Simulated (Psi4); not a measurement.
**CHNS (isothiocyanic acid): M06-2X/def2-TZVP**

Aim: the vertical ionisation energy of CHNS (isothiocyanic acid) at M06-2X/def2-TZVP, from 2 runs. 

The results are computed with Psi4 1.11.

1 further run of the same task is left out (set aside as unsound or not needed).

**1. The molecule**

CHNS has 4 atoms, charge 0, and is taken as a singlet. SMILES: `N=C=S`. The coordinates come from a PBE0-D4/def2-TZVP relaxation.

Bond lengths: N1–C2 1.197 Å, C2–S3 1.563 Å, N1–H4 1.004 Å. Angles: N1–C2–S3 174.4°, C2–N1–H4 132.5°.

**2. The energy at M06-2X/def2-TZVP**

chns.xyz

```xyz
4
CHNS
N     -0.250070     0.634650    -0.475270
C      0.306250    -0.206190     0.170680
S      1.162880    -1.237190     0.975330
H     -1.219070     0.808720    -0.670740
```

chns.py

```python
import psi4

psi4.set_memory(2200000000)
psi4.set_num_threads(1)
psi4.set_output_file('psi4.out', False)

with open('chns.xyz') as f:
    atoms = ''.join(f.readlines()[2:])
mol = psi4.geometry('0 1\n' + atoms + 'symmetry c1')

options = {'basis': 'def2-TZVP', 'puream': True, 'e_convergence': 1e-09, 'd_convergence': 1e-08, 'scf_type': 'pk', 'dft_radial_points': 99, 'dft_spherical_points': 590}
psi4.set_options(options)

e = psi4.energy('m06-2x', molecule=mol)
print(f'm06-2x energy: {e:.10f} Eh')
for k, v in sorted(psi4.core.scalar_variables().items()):
    print(f'{k:45s} {v:18.10f}')
```

Launch:

```console
$ python chns.py
```

psi4.out:

```text
[...]
  Running in c1 symmetry.
[...]
  Nuclear repulsion =   80.201261281549932
[...]
  Multiplicity = 1
[...]
  Nalpha       = 15
  Nbeta        = 15
[...]
    Number of basis functions: 105
[...]
   @RKS iter   1:  -491.46863615403953   -2.75280e-01   6.15449e-03 ADIIS/DIIS
[...]
   @RKS iter  13:  -491.63066099464095   -1.25056e-12   1.72881e-09 DIIS
[...]
    Orbital Energies [Eh]
    ---------------------
    Doubly Occupied:
       1A    -89.909271     2A    -14.786558     3A    -10.662506
       4A     -8.269322     5A     -6.188910     6A     -6.185653
       7A     -6.184698     8A     -1.071542     9A     -0.878911
      10A     -0.696117    11A     -0.518782    12A     -0.486408
      13A     -0.486359    14A     -0.332646    15A     -0.318949
[...]
  @RKS Final Energy:  -491.63066099464095
   => Energetics <=
    Nuclear Repulsion Energy =             80.2012612815499324
    One-Electron Energy =                -834.8264979043412950
    Two-Electron Energy =                 281.2588260362787764
    DFT Exchange-Correlation Energy =     -18.2642504081283334
    Empirical Dispersion Energy =           0.0000000000000000
    VV10 Nonlocal Energy =                  0.0000000000000000
    Total Energy =                       -491.6306609946409480
[...]
 Multipole Moments:
 ------------------------------------------------------------------------------------
     Multipole            Electronic (a.u.)      Nuclear  (a.u.)        Total (a.u.)
 ------------------------------------------------------------------------------------
 L = 1.  Multiply by 2.5417464519 to convert [e a0] to [Debye]
 Dipole X            :          0.9542017           -1.6999670           -0.7457652
 Dipole Y            :         -1.0560411            1.2503437            0.1943026
 Dipole Z            :          0.8297471           -1.0236483           -0.1939012
 Magnitude           :                                                    0.7946804
[...]
```

The script printed:

```text
m06-2x energy: -491.6306609946 Eh
CURRENT ENERGY                                   -491.6306609946
CURRENT REFERENCE ENERGY                         -491.6306609946
DD SOLVATION ENERGY                                 0.0000000000
DFT FUNCTIONAL TOTAL ENERGY                      -491.6306609946
DFT TOTAL ENERGY                                 -491.6306609946
DFT VV10 ENERGY                                     0.0000000000
DFT XC ENERGY                                     -18.2642504081
GRID ELECTRONS ALPHA                               14.9999999857
GRID ELECTRONS BETA                                14.9999999857
GRID ELECTRONS TOTAL                               29.9999999715
NUCLEAR REPULSION ENERGY                           80.2012612815
ONE-ELECTRON ENERGY                              -834.8264979043
PCM POLARIZATION ENERGY                             0.0000000000
PE ENERGY                                           0.0000000000
SCF ITERATION ENERGY                             -491.6306609946
SCF ITERATIONS                                     13.0000000000
SCF TOTAL ENERGY                                 -491.6306609946
TWO-ELECTRON ENERGY                               281.2588260363
XC GRID RADIAL POINTS                              99.0000000000
XC GRID SPHERICAL POINTS                          590.0000000000
XC GRID TOTAL POINTS                           221487.0000000000
```

It took 30 s on 1 thread of Intel Xeon Platinum 8259CL at 2.50GHz (Skylake/Cascade Lake), shared host; peak memory 0.94 GiB.

**3. The doublet cation: energy and gradient at UM06-2X/def2-TZVP**

job.inp

```
memory 2200 MB

molecule system {
  1 2
  N     -0.250070     0.634650    -0.475270
  C      0.306250    -0.206190     0.170680
  S      1.162880    -1.237190     0.975330
  H     -1.219070     0.808720    -0.670740
  symmetry c1
  no_reorient
  no_com
}

set reference uks
set puream true
set e_convergence 1e-09
set d_convergence 1e-08
set scf_type pk
set dft_radial_points 99
set dft_spherical_points 590
set maxiter 100

e = gradient("m06-2x/def2-TZVP")
```

Launch:

```console
$ psi4 -i job.inp -o job.out -n 1
```

job.out:

```text
[...]
  Running in c1 symmetry.
[...]
  Nuclear repulsion =   80.201261281549932
[...]
  Multiplicity = 2
[...]
  Nalpha       = 15
  Nbeta        = 14
[...]
    Number of basis functions: 105
[...]
   @UKS iter   1:  -491.12952348836643    6.38325e-02   5.21163e-03 DIIS/ADIIS
[...]
   @UKS iter  15:  -491.25869914860226   -5.74119e-12   3.39255e-09 DIIS
[...]
   @S^2 Observed:                7.703131049E-01
[...]
    Orbital Energies [Eh]
    ---------------------
    Alpha Occupied:
       1A    -90.250466     2A    -15.086350     3A    -10.931318
       4A     -8.602854     5A     -6.530624     6A     -6.520604
       7A     -6.516604     8A     -1.352774     9A     -1.188824
      10A     -0.966998    11A     -0.814270    12A     -0.771479
      13A     -0.759758    14A     -0.636891    15A     -0.622283
    Alpha Virtual:
      16A     -0.263567    17A     -0.239057    18A     -0.151824
      19A     -0.110549    20A     -0.069664    21A      0.001647
      22A      0.038086    23A      0.043150    24A      0.092459
      25A      0.093824    26A      0.102575    27A      0.115806
[...]
  @UKS Final Energy:  -491.25869914860226
   => Energetics <=
    Nuclear Repulsion Energy =             80.2012612815499324
    One-Electron Energy =                -825.8825548927482032
    Two-Electron Energy =                 272.5167801112138477
    DFT Exchange-Correlation Energy =     -18.0941856486178274
    Empirical Dispersion Energy =           0.0000000000000000
    VV10 Nonlocal Energy =                  0.0000000000000000
    Total Energy =                       -491.2586991486022612
[...]
 Multipole Moments:
 ------------------------------------------------------------------------------------
     Multipole            Electronic (a.u.)      Nuclear  (a.u.)        Total (a.u.)
 ------------------------------------------------------------------------------------
 L = 1.  Multiply by 2.5417464519 to convert [e a0] to [Debye]
 Dipole X            :        -32.6037131           33.0211121            0.4173990
 Dipole Y            :         28.9482080          -29.8215979           -0.8733899
 Dipole Z            :        -23.2111630           23.8705102            0.6593472
 Magnitude           :                                                    1.1712261
[...]
  -Total Gradient:
     Atom            X                  Y                   Z
    ------   -----------------  -----------------  -----------------
       1       -0.026144225327     0.030806999573    -0.024083267848
       2        0.024402544060    -0.037444722838     0.028738994059
       3       -0.013117787925     0.014207018458    -0.011183011423
       4        0.014901071071    -0.007639882236     0.006581142088
[...]
```

It took 60 s on 1 thread of Intel Xeon Platinum 8259CL at 2.50GHz (Skylake/Cascade Lake), shared host; peak memory 0.95 GiB.

**4. Results**

At M06-2X/def2-TZVP:

```
                                          quantity          value
                        singlet CHNS: total energy  -491.63066 Eh
                       singlet CHNS: dipole moment         2.02 D
                         singlet CHNS: HOMO energy       -8.68 eV
                         singlet CHNS: LUMO energy       -0.17 eV
                       singlet CHNS: HOMO–LUMO gap        8.50 eV
                      doublet cation: total energy  -491.25870 Eh
doublet cation: HOMO energy (highest over α and β)      -16.42 eV
 doublet cation: LUMO energy (lowest over α and β)      -11.45 eV
                              doublet cation: ⟨S²⟩          0.770
          doublet cation: largest force on an atom     2.732 eV/Å
vertical ionisation energy (to the doublet cation)      10.122 eV
```

What this shows: The vertical ionisation energy comes to 10.12 eV (233 kcal/mol). The negative HOMO energy of the first species, 8.68 eV, lies 1.44 eV below that difference.
